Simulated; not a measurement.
We consider HgI2 (Cmc2₁, No. 36), described by PBEsol (plane waves, PAW).

Settings: plane-wave cutoff 500 eV, 10×10×4 k mesh (along the axes of the cell as run), gaussian smearing 0.02 eV, scalar-relativistic PAW data made under PBE.

Cell (relaxed at this level):

HgI$_{2}$ has the orthorhombic space group Cmc2₁ (No. 36), Pearson symbol oS12. Conventional cell: a = 4.7054 Å, b = 7.3221 Å, c = 13.4463 Å, α = β = γ = 90.00°. Hg on 4a has 2 I at 2.660–2.664 Å and 4 I at 3.393–3.402 Å (octahedral). I1 on 4a is surrounded by 1 Hg at 2.660 Å and 2 Hg at 3.402 Å (trigonal pyramidal). I2 on 4a sees 1 Hg at 2.664 Å and 2 Hg at 3.393 Å (trigonal pyramidal). (Neighbours: up to the widest gap in distance over summed covalent radii, below 1.35, at either atom; cation-cation and far metal-metal contacts left out.)
(The calculation used a cell of 6 atoms; values per cell refer to that cell.)

Task: Predict the band gap.

Result: 
band gap: 1.77 eV (on the SCF k mesh)

Note: the cell comes from a level without a dispersion term, which matters for the spacing of layers, chains or molecules; the volume lies 5 % below that of the published cell; the cell has widely spaced layers and the level no dispersion term, so their spacing and the moduli can rest on weak binding.

Spin–orbit coupling is not included; with these elements it can move the gap by several tenths of an eV or more.

It cost roughly 24 core-minutes of CPU time.
